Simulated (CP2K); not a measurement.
**S2 (sulfur dimer): U-r2SCAN/TZV2P-MOLOPT-SCAN-GTH (core potential)**

Aim: the vertical ionisation energy of S2 (sulfur dimer) at U-r2SCAN/TZV2P-MOLOPT-SCAN-GTH (core potential), from 2 runs. 

Program for the calculation: CP2K 2026.2.

2 further runs of the same task are left out: 1 that didn't finish, 1 set aside as unsound or not needed.

**1. The structure to begin with**

S2 has 2 atoms, charge 0, and is taken as a triplet. As SMILES, `S=S`. Geometry: the measured bond length.

Bond lengths: S1–S2 1.889 Å.

**2. The energy at U-r2SCAN/TZV2P-MOLOPT-SCAN-GTH (core potential)**

File run.inp:

```
&GLOBAL
    PROJECT run
    RUN_TYPE ENERGY
    PRINT_LEVEL MEDIUM
&END GLOBAL

&FORCE_EVAL
    METHOD QUICKSTEP
    &DFT
        BASIS_SET_FILE_NAME BASIS_MOLOPT_UZH
        POTENTIAL_FILE_NAME POTENTIAL_UZH
        CHARGE 0
        MULTIPLICITY 3
        LSD T
        &QS
            METHOD GPW
            EPS_DEFAULT 1.0E-10
        &END QS
        &MGRID
            CUTOFF 550
            REL_CUTOFF 50
            NGRIDS 4
        &END MGRID
        &POISSON
            PERIODIC NONE
            POISSON_SOLVER MULTIPOLE
        &END POISSON
        &SCF
            SCF_GUESS ATOMIC
            EPS_SCF 1.0E-06
            MAX_SCF 50
            &OT ON
                MINIMIZER DIIS
                PRECONDITIONER FULL_SINGLE_INVERSE
            &END OT
            &OUTER_SCF
                EPS_SCF 1.0E-06
                MAX_SCF 10
            &END OUTER_SCF
        &END SCF
        &XC
            &XC_FUNCTIONAL
                &MGGA_X_R2SCAN
                &END MGGA_X_R2SCAN
                &MGGA_C_R2SCAN
                &END MGGA_C_R2SCAN
            &END XC_FUNCTIONAL
        &END XC
        &PRINT
            &MOMENTS
                PERIODIC F
                REFERENCE COM
                MAX_MOMENT 1
            &END MOMENTS
            &MO_CUBES
                NLUMO 3
                NHOMO -1
                WRITE_CUBE F
            &END MO_CUBES
            &HIRSHFELD OFF
            &END HIRSHFELD
        &END PRINT
    &END DFT
    &SUBSYS
        &CELL
            ABC [angstrom] 7 7 8.9
            PERIODIC NONE
        &END CELL
        &COORD
            S      3.500000     3.500000     3.505400
            S      3.500000     3.500000     5.394600
        &END COORD
        &KIND S
            BASIS_SET TZV2P-MOLOPT-SCAN-GTH-q6
            POTENTIAL GTH-SCAN-q6
        &END KIND
    &END SUBSYS
&END FORCE_EVAL
```

Run with:

```console
$ OMP_NUM_THREADS=1 cp2k.psmp -i run.inp -o run.out
```

Standard output:

```text
CP2K| version string:                                       CP2K version 2026.2
[...]
 GLOBAL| Method name                                                        CP2K
[...]
 GLOBAL| Run type                                                         ENERGY
[...]
 DFT| Spin unrestricted (spin-polarized) Kohn-Sham calculation               UKS
 DFT| Multiplicity                                                             3
[...]
 DFT| Charge                                                                   0
[...]
 FUNCTIONAL| MGGA_X_R2SCAN:
[...]
 FUNCTIONAL| MGGA_C_R2SCAN:
[...]
 QS| Method:                                                                 GPW
[...]
 QS| Density cutoff [a.u.]:                                                275.0
[...]
 QS| Relative density cutoff [a.u.]:                                        25.0
[...]
                             - Atoms:                                          2
[...]
                             - Spherical basis functions:                     58
[...]
 Number of electrons:                                                          7
[...]
     1 OT DIIS     0.80E-01    3.6     0.07566183       -19.8596892906 -1.99E+01
[...]
    33 OT DIIS     0.80E-01    4.2     0.00000075       -20.4004717458 -1.64E-10
  *** SCF run converged in    33 steps ***
[...]
  Overlap energy of the core charge distribution:               0.00000000921014
  Self energy of the core charge distribution:                -49.27095027655838
  Core Hamiltonian energy:                                     10.77151567329773
  Hartree energy:                                              22.54246628271069
  Exchange-correlation energy:                                 -4.44350343441763
  Total energy:                                               -20.40047174575744
[...]
                     Mulliken Population Analysis
 #  Atom  Element  Kind  Atomic population (alpha,beta) Net charge  Spin moment
       1     S        1         3.500000     2.499999     0.000001     1.000002
       2     S        1         3.500000     2.500001    -0.000001     0.999998
 # Total charge and spin        7.000000     5.000000     0.000000     2.000000
[...]
  Dipole moment [Debye]
    X= -0.1035846E-04 Y=  0.6183198E-05 Z= -0.4703950E-05  Total=      0.0000129
[...]
 HOMO - LUMO gap [eV] :    4.269130
 ENERGY| Total FORCE_EVAL ( QS ) energy [hartree]            -20.400471745757439
[...]
```

Wall time 2.4 min (1 thread of Arm Neoverse N1, shared host); peak memory 0.78 GiB.

**3. The doublet cation at the same level**

File job.inp:

```
&GLOBAL
    PROJECT_NAME job
    RUN_TYPE ENERGY
    PRINT_LEVEL MEDIUM
&END GLOBAL
&FORCE_EVAL
    METHOD Quickstep
    &DFT
        BASIS_SET_FILE_NAME BASIS_MOLOPT_UZH
        POTENTIAL_FILE_NAME POTENTIAL_UZH
        CHARGE 1
        MULTIPLICITY 2
        UNRESTRICTED_KOHN_SHAM T
        &QS
            METHOD GPW
            EPS_DEFAULT 1.0E-10
        &END QS
        &MGRID
            CUTOFF 550
            REL_CUTOFF 50
            NGRIDS 4
        &END MGRID
        &POISSON
            PERIODIC NONE
            POISSON_SOLVER MULTIPOLE
        &END POISSON
        ! SCF settings
        &SCF
            SCF_GUESS ATOMIC
            EPS_SCF 1.0E-06
            MAX_SCF 30
            &OT ON
                MINIMIZER DIIS
                PRECONDITIONER FULL_ALL
            &END OT
            &OUTER_SCF
                EPS_SCF 1.0E-06
                MAX_SCF 10
            &END OUTER_SCF
        &END SCF
        &XC
            &XC_FUNCTIONAL
                &MGGA_X_R2SCAN
                &END MGGA_X_R2SCAN
                &MGGA_C_R2SCAN
                &END MGGA_C_R2SCAN
            &END XC_FUNCTIONAL
        &END XC
        ! extra output
        &PRINT
            &MOMENTS
                PERIODIC F
                REFERENCE COM
                MAX_MOMENT 1
            &END MOMENTS
            &MO_CUBES
                NLUMO 3
                NHOMO -1
                WRITE_CUBE F
            &END MO_CUBES
            &HIRSHFELD OFF
            &END HIRSHFELD
        &END PRINT
    &END DFT
    ! atoms, cell and kinds
    &SUBSYS
        &CELL
            ABC [angstrom] 7 7 8.9
            PERIODIC NONE
        &END CELL
        &COORD
            SCALED T
            S    0.50000000   0.50000000   0.39386517
            S    0.50000000   0.50000000   0.60613483
        &END COORD
        &KIND S
            BASIS_SET TZV2P-MOLOPT-SCAN-GTH-q6
            POTENTIAL GTH-SCAN-q6
        &END KIND
    &END SUBSYS
&END FORCE_EVAL
```

Run with:

```console
$ OMP_NUM_THREADS=1 cp2k.psmp job.inp > job.out
```

Standard output:

```text
CP2K| version string:                                       CP2K version 2026.2
[...]
 GLOBAL| Method name                                                        CP2K
[...]
 GLOBAL| Run type                                                         ENERGY
[...]
 DFT| Spin unrestricted (spin-polarized) Kohn-Sham calculation               UKS
 DFT| Multiplicity                                                             2
[...]
 DFT| Charge                                                                   1
[...]
 FUNCTIONAL| MGGA_X_R2SCAN:
[...]
 FUNCTIONAL| MGGA_C_R2SCAN:
[...]
 QS| Method:                                                                 GPW
[...]
 QS| Density cutoff [a.u.]:                                                275.0
[...]
 QS| Relative density cutoff [a.u.]:                                        25.0
[...]
                             - Atoms:                                          2
[...]
                             - Spherical basis functions:                     58
[...]
 Number of electrons:                                                          6
[...]
     1 OT DIIS     0.15E+00    3.6     0.08600201       -19.2322929052 -1.92E+01
[...]
    22 OT DIIS     0.15E+00    4.2     0.00000062       -20.0448400944 -1.17E-09
  *** SCF run converged in    22 steps ***
[...]
  Overlap energy of the core charge distribution:               0.00000000921015
  Self energy of the core charge distribution:                -49.27095027655838
  Core Hamiltonian energy:                                     10.35307496019650
  Hartree energy:                                              22.96522908719884
  Exchange-correlation energy:                                 -4.09219387441840
  Total energy:                                               -20.04484009437130
[...]
                     Mulliken Population Analysis
 #  Atom  Element  Kind  Atomic population (alpha,beta) Net charge  Spin moment
       1     S        1         3.000046     2.499952     0.500002     0.500093
       2     S        1         2.999954     2.500048     0.499998     0.499907
 # Total charge and spin        6.000000     5.000000     1.000000     1.000000
[...]
  Dipole moment [Debye]
    X=  0.8850854E-05 Y=  0.7013320E-05 Z= -0.1853020E-04  Total=      0.0000217
[...]
 HOMO - LUMO gap [eV] :    3.168154
 ENERGY| Total FORCE_EVAL ( QS ) energy [hartree]            -20.044840094371295
[...]
```

Run time: 5.7 min. Hardware: 1 thread of Arm Neoverse N1, shared host; peak memory 0.78 GiB.

**4. Outcome**

Level: U-r2SCAN/TZV2P-MOLOPT-SCAN-GTH (core potential).

```
                                          quantity         value
                          triplet S2: total energy  -20.40047 Eh
                         triplet S2: dipole moment        0.00 D
    triplet S2: HOMO energy (highest over α and β)      -6.05 eV
     triplet S2: LUMO energy (lowest over α and β)      -4.09 eV
                                  triplet S2: ⟨S²⟩         2.011
                      doublet cation: total energy  -20.04484 Eh
doublet cation: HOMO energy (highest over α and β)     -13.64 eV
 doublet cation: LUMO energy (lowest over α and β)     -13.26 eV
                              doublet cation: ⟨S²⟩         0.756
vertical ionisation energy (to the doublet cation)      9.677 eV
```

What this shows: Removing an electron at fixed nuclei costs 9.68 eV (223 kcal/mol).
